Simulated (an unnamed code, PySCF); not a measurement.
Species: fluoro(dimethyl)silane, C2H7FSi, net charge 0, singlet state. SMILES: C[SiH](C)F
Geometry: optimised at B3LYP-D3(BJ)/def2-TZVP (unnamed code).


Wanted: enthalpy of formation at 298 K (from the atomisation energy, B3LYP-D3(BJ)/def2-TZVP harmonic zero-point and thermal terms from PySCF, and the atoms' enthalpies of formation in the G2/97 table, which holds older values for B and Si; no spin-orbit terms, and no core term in the frozen-core levels), in eV. Correlated levels leave the core frozen unless marked. UHF or UKS for open shells. Spin-orbit coupling is left out. Non-relativistic. The coupled-cluster limit lacks core correlation, which all-electron functionals hold. CBS(X,Y): correlation extrapolated as X^-3; Hartree-Fock from the larger set. [CCSD(T)-MP2]/basis is that difference in the basis named.

```
level                            program  enthalpy of formation at 298 K (eV)
------------------------  --------------  -----------------------------------
HF/aug-cc-pV(Q+d)Z               unnamed                                 4.70
r2SCAN-D3(BJ)/def2-TZVPD  unnamed + dftd3                                -5.16
PBE0/6-31G*                      unnamed                                -4.69
PBE0/def2-TZVPD                  unnamed                                -4.81
```

Question: Estimate the value at RI-MP2/CBS(aug-cc-pV(T+d)Z,aug-cc-pV(Q+d)Z)+[CCSD(T)-MP2]/aug-cc-pV(T+d)Z as computed with the unnamed code.

Answer: -5.28 eV
